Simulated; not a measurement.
A run for the program: R-CCSD(T)/def2-QZVPPD on PH3 (SMILES P). Files ending in .json are basis or fitting sets from the Basis Set Exchange.

Input:
```yaml
crystal:
  periodic: [false, false, false]
  atoms:
    - {symbol: P, position_ang: [-0.55176334, 0.17664237, 0.27429872]}
    - {symbol: H, position_ang: [0.71621281, -0.45638740, 0.25560218]}
    - {symbol: H, position_ang: [-1.26417286, -1.04837040, 0.24526878]}
    - {symbol: H, position_ang: [-0.59406875, 0.34277546, -1.13506981]}
basis:
  gaussian:
    orbitals: def2-QZVPPD.json
magnetization: {spin_polarized: false}
correlation: {method: ccsd_t, electrons: outside_noble_gas}
scf: {lower_state_search: off}
```

**Question.** Predict the final total energy.

**Answer.** -342.7106 hartree (reference determinant -342.4942, T1 diagnostic 0.014).

**Question.** How many basis functions does it have, and what does it roughly cost on one machine?

**Answer.** 175 functions; around 24 core-seconds (rough).
